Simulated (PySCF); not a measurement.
Constitutional and geometric isomers with formula C3H6O. Isolated molecules, 0 K electronic values unless said otherwise. One relaxed conformer stands for each flexible species; it need not be the lowest. Strings in code marks are SMILES.

Quantity: vertical ionisation energy (energy after one electron is removed minus that of the parent at the parent's geometry), in eV.

Level 1: PBE-D3(BJ)/def2-TZVP // B3LYP-D3(BJ)/def2-TZVP (PySCF)
Level 2: PBE/6-31G* // B3LYP-D3(BJ)/def2-TZVP (PySCF)
Level 3: SVWN5/6-31G* // B3LYP-D3(BJ)/def2-TZVP (PySCF)
Level 4: minus the HOMO energy of HF/STO-3G // B3LYP-D3(BJ)/def2-TZVP (PySCF)

```tsv
species	level 2	level 3	level 4
`C[C@@H]1CO1`	9.81	9.97	9.71
`C/C=C/O` (C–C–O–H torsion 180°)	8.24	8.43	7.02
`OC1CC1` (H–O–C–C torsion 37°)	9.00	9.17	8.68
`C=COC` (C–C–O–C torsion 0°)	8.69	8.92	7.33
`C/C=C\O` (C–C–O–H torsion 0°)	8.43	8.63	7.16
`C1COC1`	9.08	9.16	8.91
`CC(C)=O`	9.24	9.45	8.80
```

Task: What does level 1 give for each, and how far do the other levels lie from it on average?

Result: 
- `C[C@@H]1CO1`: 10.02
- `C/C=C/O` (C–C–O–H torsion 180°): 8.50
- `OC1CC1` (H–O–C–C torsion 37°): 9.27
- `C=COC` (C–C–O–C torsion 0°): 8.93
- `C/C=C\O` (C–C–O–H torsion 0°): 8.68
- `C1COC1`: 9.28
- `CC(C)=O`: 9.44
Mean absolute difference from level 1, which has limits of its own, over these rows (drawn at random from the members that have all these levels): level 2 0.233 eV, level 3 0.058 eV, level 4 0.93 eV.
